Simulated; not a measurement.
Calculated with an electronic-structure code (gas phase, PBE0-D4/def2-TZVP geometries, no zero-point term in ΔE). CCSD(T)/CBS adds triple-zeta CCSD(T) − MP2 to the extrapolated MP2 energy (def2 sets, frozen cores). This one scheme is used for every species. Functionals use def2-TZVPP. Each species was taken in one conformer, which may not be the lowest.

Consider the substitution at a C–C bond: diethyl ether + NH₃ → `CCOCN` + CH₄.

| level | ΔE (kcal/mol) | difference from CCSD(T)/CBS |
| --- | --- | --- |
| PBE-D4 | -0.5 | -1.4 |
| PBE0-D4 | -0.2 | -1.1 |
| ωB97X-V | -0.3 | -1.2 |
| ωB97M-V | -0.1 | -1.0 |
| B2PLYP | -0.5 | -1.4 |
| PBE | -0.9 | -1.8 |
| r2SCAN | -0.8 | -1.7 |
| HF/def2-TZVPP | -1.1 | -2.0 |
| SCS-MP2/def2-TZVPP | 0.3 | -0.6 |
| CCSD/def2-TZVPP | 0.4 | -0.5 |
| CCSD(T)/def2-TZVPP | 0.4 | -0.5 |
| HF/def2-QZVPP | -0.9 | -1.8 |
| MP2/def2-QZVPP | 0.9 | 0.0 |
| SCS-MP2/def2-QZVPP | 0.6 | -0.3 |
| MP2/CBS(def2) | 1.1 | 0.2 |
| CCSD/CBS(def2) | 0.9 | 0.0 |
| CCSD(T)/CBS | 0.9 | 0 |

Largest T1 diagnostic among the species: 0.010.

In def2-TZVPP, CCSD(T) changes the Hartree–Fock value by +1.5 kcal/mol (the triples alone add +0.0 kcal/mol) and MP2 changes it by +1.6 kcal/mol.

CCSD(T)/CBS has its own doubt, a few kJ/mol and more with outer-core shells, so smaller differences from it don't rank the levels.

Wall-clock times of runs on species here (4 to 15 atoms): PBE0-D4/def2-TZVPP single point (4 runs), 0.25 to 3.2 s each; CCSD(T)/def2-TZVPP single point (4 runs), 0.55 s to 5 min each. They ran on 2 to 4 threads of various AMD EPYC, Arm Neoverse and Intel Xeon processors (where recorded). Some hosts were shared with other jobs. The program was a development build.
